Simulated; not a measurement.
A run for the program: R-B3LYP/def2-TZVPPD on C2H4 (SMILES C=C) with ghost functions, monomers drawn apart or pushed together. Files ending in .json are basis or fitting sets from the Basis Set Exchange.

Input:
```yaml
crystal:
  periodic: [false, false, false]
  atoms:
    - {symbol: C, position_ang: [-0.14217367, 0.73372972, -0.10529668]}
    - {symbol: C, position_ang: [0.30826340, -0.51102443, -0.14968332]}
    - {symbol: H, position_ang: [0.36212425, 1.54138089, -0.62195466]}
    - {symbol: H, position_ang: [-1.03482625, 0.99602204, 0.44960516]}
    - {symbol: H, position_ang: [-0.19744383, -1.31709268, 0.36769379]}
    - {symbol: H, position_ang: [1.20052187, -0.77484138, -0.70456579]}
basis:
  gaussian:
    orbitals: def2-TZVPPD.json
    ghost_atoms:
      - {symbol: N, position_ang: [0.11072029, -0.18450072, 4.40741716]}
      - {symbol: N, position_ang: [-0.70096493, -0.61220270, 3.81755005]}
hamiltonian:
  xc: {name: B3LYP}
scf: {lower_state_search: off}
```

The log:

```
WARN dft: RAYON_NUM_THREADS=1 ignored (pool sized by the plan → 1); use --threads N
Functional definition: B3LYP
these checks for a lower state are left out or cut short: stability, starts, cluster_reference, orbital_swaps, neighbouring_geometries, increment
integrals: 0.08 GiB planned
938 factors; their error is unknown
mean field: 0.88 GiB planned
mean field evaluation 1: about -2133.5668 eV, gradient 5.0e1 eV
mean field evaluation 2: about -2130.7200 eV, gradient 5.8e1 eV
mean field evaluation 4: about -2139.5227 eV, gradient 3.8e-1 eV
mean field evaluation 8: about -2139.5097 eV, gradient 7.5e-3 eV
mean field -2139.50965076 eV, -78.6255294536 hartree, gradient 9.8e-7 eV, S^2 0.000000; 0 other end points of the search recorded, 0 dependent functions left out
reference -2139.50986783 eV, -78.6255374310 hartree; 8, 8 occupied and 208, 208 virtual orbitals, 938 factors
Total energy: -2139.50986783 eV, -78.6255374310 hartree
Checks for a lower state left out: stability, starts, cluster_reference, orbital_swaps, neighbouring_geometries, increment
```

The run converged.

Cost: around 2.0 core-seconds (rough).
